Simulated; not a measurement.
A nudged elastic band was laid between two geometries of C3H4O2 (9 atoms, charge 0, multiplicity 1).

Level of theory: RKS PBE0-D4/def2-SVP.

```json
{
  "movable images": "6",
  "climbing image": "no",
  "spring": "5.0 eV/Å²",
  "optimiser": "quadratic models (default)",
  "start path": "IDPP",
  "force threshold": "0.05 eV/Å",
  "iteration limit": "60",
  "end points": "relaxed"
}
```

Image 0:

```xyz
9
Properties=species:S:1:pos:R:3
C 0.499 -0.607 -1.167
C 0.591 -0.737 0.156
O -0.009 0.007 1.143
C -0.831 1.041 0.912
O -1.166 1.472 -0.150
H -0.105 0.156 -1.653
H 1.065 -1.312 -1.778
H 1.203 -1.509 0.627
H -1.158 1.443 1.893
```

Image 7:

```xyz
9
Properties=species:S:1:pos:R:3
C 0.695 -0.493 -1.087
C 0.387 -0.848 0.159
O -0.650 -0.347 0.890
C -0.922 0.979 0.854
O -1.915 1.437 1.316
H 0.109 0.233 -1.655
H 1.552 -0.956 -1.578
H 0.938 -1.613 0.714
H -0.104 1.561 0.370
```

Q: What changes between the two ends?

A: No bond is made or broken. The dihedral C2–O3–C4–O5 goes from 0 to 169°.

Q: What energy profile does the band end with?

A: It converged. The highest image is number 4 of 0 to 7, 0.41 eV above the first end and 0.29 eV above the last; the last end lies 0.12 eV above the first. No image climbed, so the highest image needn't sit at the top of the path.

| image | path coordinate (Å) | energy (eV) | dihedral C2–O3–C4–O5 (°) |
| --- | --- | --- | --- |
| 0 | 0.00 | 0.00 | 0 |
| 1 | 0.52 | 0.03 | 4 |
| 2 | 1.04 | 0.11 | 21 |
| 3 | 1.56 | 0.30 | 52 |
| 4 | 2.07 | 0.41 | 87 |
| 5 | 2.59 | 0.32 | 118 |
| 6 | 3.11 | 0.18 | 145 |
| 7 | 3.63 | 0.12 | 169 |

Q: What is the geometry of the highest image?

A: 
```xyz
9
Properties=species:S:1:pos:R:3:forces:R:3
C 0.887 -0.318 -0.960 0.00 -0.01 0.01
C 0.476 -0.839 0.195 0.01 0.00 -0.02
O -0.504 -0.354 1.007 -0.01 -0.01 0.02
C -1.111 0.835 0.724 -0.01 0.01 -0.01
O -2.053 0.945 0.012 0.00 0.00 0.00
H 0.433 0.567 -1.411 0.00 0.00 0.00
H 1.695 -0.812 -1.499 0.00 0.01 0.00
H 0.909 -1.744 0.628 0.00 0.00 0.01
H -0.644 1.674 1.287 0.01 -0.01 0.00
```

The run took 5.4 min on 1 thread of Arm Neoverse V1 (shared host), peak memory 0.17 GiB.
